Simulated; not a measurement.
Input for the program: R-CCSD(T)/aug-cc-pVDZ on H2O (SMILES O) with ghost functions, monomers drawn apart or pushed together.

Input:
```yaml
crystal:
  periodic: [false, false, false]
  atoms:
    - {symbol: O, position_ang: [0.03629895, 0.48707082, 0.46075964]}
    - {symbol: H, position_ang: [-0.30128015, 0.52749047, 1.38019827]}
    - {symbol: H, position_ang: [-0.52079858, -0.15249446, 0.00807339]}
basis:
  gaussian:
    orbitals: aug-cc-pVDZ
    ghost_atoms:
      - {symbol: C, position_ang: [0.34069201, -0.41363727, 4.10848933]}
      - {symbol: N, position_ang: [-0.59413441, 0.57351736, 3.55695688]}
      - {symbol: H, position_ang: [1.32436847, -0.25378828, 3.66759118]}
      - {symbol: H, position_ang: [0.01385854, -1.41330990, 3.82117901]}
      - {symbol: H, position_ang: [0.43754571, -0.38316495, 5.19960947]}
      - {symbol: H, position_ang: [-0.31423406, 1.51484825, 3.80732846]}
      - {symbol: H, position_ang: [-1.52859092, 0.43486536, 3.92271021]}
magnetization: {spin_polarized: false}
correlation: {method: ccsd_t, electrons: outside_noble_gas}
scf: {lower_state_search: off}
```

**Question.** Predict the final total energy.

**Answer.** -76.2742 hartree (reference determinant -76.0403, T1 diagnostic 0.012).

**Question.** How many basis functions does it have, and what does it roughly cost on one machine?

**Answer.** 132 functions; roughly 7 core-seconds.
